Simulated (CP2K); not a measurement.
# AM1 run of C2H2O2 (SMILES O=C=CO)

Aim: the energy change on altering one bond length of C2H2O2 at AM1, from 2 runs. 

The calculation is run with CP2K 2026.2.

2 further runs of the same task are left out: 2 set aside as unsound or not needed.

## 1. The molecule

C2H2O2: 6 atoms, total charge 0, spin state singlet. As SMILES, `O=C=CO`. The shape is that of a GFN2-xTB optimisation. This is one conformer, not always the lowest.

Bond lengths: O1–C2 1.167 Å, C2–C3 1.301 Å, C3–O4 1.391 Å, C3–H5 1.080 Å, O4–H6 0.961 Å. Angles: O1–C2–C3 175.6°, C2–C3–O4 123.7°, C2–C3–H5 117.4°, O4–C3–H5 118.9°, C3–O4–H6 108.4°.

## 2. Energy and forces at AM1

Input file molecule.xyz:

```xyz
6

O      0.838380    -2.099870     0.625560
C      0.456490    -1.045510     0.301260
C      0.125430     0.150880    -0.086550
O     -1.163980     0.664800     0.008220
H      0.904150     0.770100    -0.507530
H     -1.160480     1.559610    -0.340970
```

Input file gas.inp:

```
&GLOBAL
  PROJECT gas
  RUN_TYPE ENERGY_FORCE
  PRINT_LEVEL MEDIUM
&END GLOBAL

&FORCE_EVAL
  METHOD QUICKSTEP
  &DFT
    &QS
      METHOD AM1
      EPS_DEFAULT 1.0E-10
      &SE
        &COULOMB
          CUTOFF [angstrom] 50
          RC_RANGE [angstrom] 0
        &END COULOMB
        &EXCHANGE
          CUTOFF [angstrom] 50
          RC_RANGE [angstrom] 0
        &END EXCHANGE
      &END SE
    &END QS
    &POISSON
      PERIODIC NONE
      POISSON_SOLVER ANALYTIC
    &END POISSON
    &SCF
      SCF_GUESS ATOMIC
      EPS_SCF 1.0E-07
      MAX_SCF 30
      &OT
        MINIMIZER DIIS
        PRECONDITIONER FULL_SINGLE_INVERSE
      &END OT
      &OUTER_SCF
        EPS_SCF 1.0E-07
        MAX_SCF 10
      &END OUTER_SCF
    &END SCF
    &PRINT
      &MOMENTS
        PERIODIC F
        REFERENCE COM
        MAX_MOMENT 1
      &END MOMENTS
      &MO_CUBES
        NLUMO 1
        NHOMO -1
        WRITE_CUBE F
      &END MO_CUBES
      &HIRSHFELD OFF
      &END HIRSHFELD
    &END PRINT
  &END DFT
  &SUBSYS
    ! vacuum box
    &CELL
      ABC 14.1 15.7 13.1
      PERIODIC NONE
    &END CELL
    &TOPOLOGY
      COORD_FILE_NAME molecule.xyz
      COORD_FILE_FORMAT XYZ
      &CENTER_COORDINATES
      &END CENTER_COORDINATES
    &END TOPOLOGY
  &END SUBSYS
  ! extra output
  &PRINT
    &FORCES ON
    &END FORCES
  &END PRINT
&END FORCE_EVAL
```

Command:

```bash
$ OMP_NUM_THREADS=1 cp2k.psmp -i gas.inp > gas.out 2>&1
```

Output:

```text
CP2K| version string:                                       CP2K version 2026.2
[...]
 GLOBAL| Method name                                                        CP2K
[...]
 GLOBAL| Run type                                                   ENERGY_FORCE
[...]
                             - Atoms:                                          6
[...]
                             - Spherical basis functions:                     18
[...]
 Number of electrons:                                                         22
[...]
     1 OT DIIS     0.80E-01    0.0     0.45478486       -28.3365059051 -2.83E+01
[...]
     1 OT DIIS     0.80E-01    0.0     0.00000009       -33.9142449154 -1.40E-12
  *** SCF run converged in     1 steps ***
  Core-core repulsion energy [eV]:                           1253.91017901503960
  Core Hamiltonian energy [eV]:                             -1503.04827263251491
  Two-electron integral energy [eV]:                        -1347.43088595975360
  Electronic energy [eV]:                                   -2176.76371561239148
  Total energy [eV]:                                         -922.85353659735233
  Atomic reference energy [eV]:                               921.12862209235220
  Heat of formation [kcal/mol]:                               -39.77747660005215
[...]
 SE_DIPOLE| Moment [Debye]         -0.87438658      -1.99663560       0.98348627
 SE_DIPOLE| Derivative [a.u.]       0.00000000       0.00000000       0.00000000
 *** WARNING in qs_scf_post_se.F:140 :: Printing of MO cube files not ***
 *** implemented for Semi-Empirical method.                           ***
 ENERGY| Total FORCE_EVAL ( QS ) energy [hartree]            -33.914244915368513
 FORCES| Atomic forces [hartree/bohr]
 FORCES|   Atom     x               y               z               |f|
 FORCES|      1  2.08103668E-02 -5.65502341E-02  1.72817944E-02   6.26870063E-02
 FORCES|      2 -2.44854069E-02  2.66973313E-02 -4.81082816E-03   3.65434908E-02
 FORCES|      3 -8.49978664E-03  3.29995761E-02 -1.09610849E-02   3.57961419E-02
 FORCES|      4 -3.82025061E-03 -1.76956466E-02  7.79166836E-03   1.97088893E-02
 FORCES|      5  7.88278829E-03  1.17076212E-02 -6.32725287E-03   1.54674133E-02
 FORCES|      6  8.11228910E-03  2.84135205E-03 -2.97429692E-03   9.09554605E-03
 FORCES| Sum     3.33066907E-16  4.16333634E-16 -1.04083409E-16
 FORCES| Total atomic force                                       5.43231641E-16
[...]
```

It took 0.7 s on 1 thread of Arm Neoverse V1, shared host.

## 3. The distorted shape, same level

Input file molecule.xyz:

```xyz
6

O      0.709480    -2.048494     0.635034
C      0.327590    -0.994134     0.310734
C     -0.003470     0.202256    -0.077076
O     -1.163980     0.664800     0.008220
H      0.775250     0.821476    -0.498056
H     -1.160480     1.559610    -0.340970
```

Input file gas.inp:

```
&FORCE_EVAL
    METHOD QS
    &DFT
        # Quickstep
        &QS
            METHOD AM1
            EPS_DEFAULT 1.0E-10
            &SE
                &COULOMB
                    CUTOFF [angstrom] 50
                    RC_RANGE [angstrom] 0
                &END COULOMB
                &EXCHANGE
                    CUTOFF [angstrom] 50
                    RC_RANGE [angstrom] 0
                &END EXCHANGE
            &END SE
        &END QS
        # isolated system
        &POISSON
            PERIODIC NONE
            POISSON_SOLVER ANALYTIC
        &END POISSON
        # SCF settings
        &SCF
            SCF_GUESS ATOMIC
            EPS_SCF 1.0E-07
            MAX_SCF 30
            &OT
                MINIMIZER DIIS
                PRECONDITIONER FULL_SINGLE_INVERSE
            &END OT
            &OUTER_SCF
                EPS_SCF 1.0E-07
                MAX_SCF 10
            &END OUTER_SCF
        &END SCF
        # extra output
        &PRINT
            &MOMENTS
                PERIODIC F
                REFERENCE COM
                MAX_MOMENT 1
            &END MOMENTS
            &MO_CUBES
                NLUMO 1
                NHOMO -1
                WRITE_CUBE F
            &END MO_CUBES
            &HIRSHFELD OFF
            &END HIRSHFELD
        &END PRINT
    &END DFT
    &SUBSYS
        # vacuum box
        &CELL
            ABC 13.9 15.6 13.1
            PERIODIC NONE
        &END CELL
        &TOPOLOGY
            COORD_FILE_NAME molecule.xyz
            COORD_FILE_FORMAT XYZ
            &CENTER_COORDINATES
            &END CENTER_COORDINATES
        &END TOPOLOGY
    &END SUBSYS
    &PRINT
        &FORCES ON
        &END FORCES
    &END PRINT
&END FORCE_EVAL

&GLOBAL
    PROJECT gas
    RUN_TYPE ENERGY_FORCE
    PRINT_LEVEL MEDIUM
&END GLOBAL
```

Command:

```bash
$ OMP_NUM_THREADS=1 cp2k.psmp gas.inp > gas.out
```

Output:

```text
CP2K| version string:                                       CP2K version 2026.2
[...]
 GLOBAL| Method name                                                        CP2K
[...]
 GLOBAL| Run type                                                   ENERGY_FORCE
[...]
                             - Atoms:                                          6
[...]
                             - Spherical basis functions:                     18
[...]
 Number of electrons:                                                         22
[...]
     1 OT DIIS     0.80E-01    0.0     0.45951907       -28.2312859751 -2.82E+01
[...]
     6 OT DIIS     0.80E-01    0.0     0.00000007       -33.8889093447 -9.88E-13
  *** SCF run converged in     6 steps ***
  Core-core repulsion energy [eV]:                           1286.30164939624456
  Core Hamiltonian energy [eV]:                             -1505.29158003560474
  Two-electron integral energy [eV]:                        -1406.34838003975801
  Electronic energy [eV]:                                   -2208.46577005548352
  Total energy [eV]:                                         -922.16412065923930
  Atomic reference energy [eV]:                               921.12862209235220
  Heat of formation [kcal/mol]:                               -23.87916612350286
[...]
 SE_DIPOLE| Moment [Debye]         -0.51087358      -2.45794231       1.07841185
 SE_DIPOLE| Derivative [a.u.]       0.00000000       0.00000000       0.00000000
 *** WARNING in qs_scf_post_se.F:140 :: Printing of MO cube files not ***
 *** implemented for Semi-Empirical method.                           ***
 ENERGY| Total FORCE_EVAL ( QS ) energy [hartree]            -33.888909344721476
 FORCES| Atomic forces [hartree/bohr]
 FORCES|   Atom     x               y               z               |f|
 FORCES|      1  2.22171855E-02 -6.16184143E-02  1.89693376E-02   6.81928741E-02
 FORCES|      2 -9.48604709E-03  1.46570066E-02 -3.65954920E-03   1.78383080E-02
 FORCES|      3  1.79070993E-01 -4.45498774E-02 -2.36169920E-02   1.86034605E-01
 FORCES|      4 -2.11583635E-01  7.05233855E-02  2.10154295E-02   2.24015246E-01
 FORCES|      5  2.29461428E-02  9.60616494E-03 -8.96683405E-03   2.64425412E-02
 FORCES|      6 -3.16463930E-03  1.13817346E-02 -3.74139185E-03   1.23918052E-02
 FORCES| Sum    -1.66533454E-16  9.99200722E-16  6.93889390E-17
 FORCES| Total atomic force                                       1.01535723E-15
[...]
```

Wall time 0.76 s (1 thread of Arm Neoverse V1, shared host).

## 4. Results

Level: AM1.

```
                                                         quantity           value
                                        first shape: total energy    -33.91424 Eh
                                       first shape: dipole moment          2.39 D
           first shape: heat of formation at this unrelaxed shape  -39.8 kcal/mol
                            first shape: largest force on an atom      3.223 eV/Å
                                    distorted shape: total energy    -33.88891 Eh
                                   distorted shape: dipole moment          2.73 D
       distorted shape: heat of formation at this unrelaxed shape  -23.9 kcal/mol
                        distorted shape: largest force on an atom     11.519 eV/Å
energy change with the C3–O4 bond shortened from 1.391 to 1.252 Å        0.689 eV
```

**Reading.** With the C3–O4 bond shortened from 1.391 to 1.252 Å the energy rises by 0.69 eV (66.5 kJ/mol). The first shape isn't relaxed at this level, so the change isn't measured from a minimum. The largest force (first shape) is 3.22 eV/Å: the shape isn't a stationary point for this species at this level.
